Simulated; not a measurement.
K3Sb (Fm-3m, No. 225; structure not from a measured cell), treated with PBEsol (plane waves, PAW).

Settings: plane-wave cutoff 520 eV, 8×8×8 k mesh, Fermi–Dirac smearing 0.01 eV, scalar-relativistic PAW data made under PBE.

Cell (relaxed with PBEsol):

```cif
data_K12Sb4
_chemical_formula_sum 'K12 Sb4'
_space_group_name_H-M_alt 'Fm-3m'
_space_group_IT_number 225
_space_group_name_Hall '-F 4 2 3'
_cell_length_a 8.38884
_cell_length_b 8.38884
_cell_length_c 8.38884
_cell_angle_alpha 90.000
_cell_angle_beta 90.000
_cell_angle_gamma 90.000
loop_
_atom_site_label
_atom_site_type_symbol
_atom_site_symmetry_multiplicity
_atom_site_Wyckoff_symbol
_atom_site_fract_x
_atom_site_fract_y
_atom_site_fract_z
_atom_site_occupancy
K1 K 4 b 0.50000 0.50000 0.50000 1
K2 K 8 c 0.25000 0.25000 0.25000 1
Sb1 Sb 4 a 0.00000 0.00000 0.00000 1
```
(The calculation used a cell of 4 atoms; values per cell refer to that cell.)

Problem. Give the computed band gap.

Solution. 
* **band gap**: 0.82 eV

Spin–orbit coupling is not included; with these elements it can move the gap by several tenths of an eV or more.

Computed values are for the static lattice.
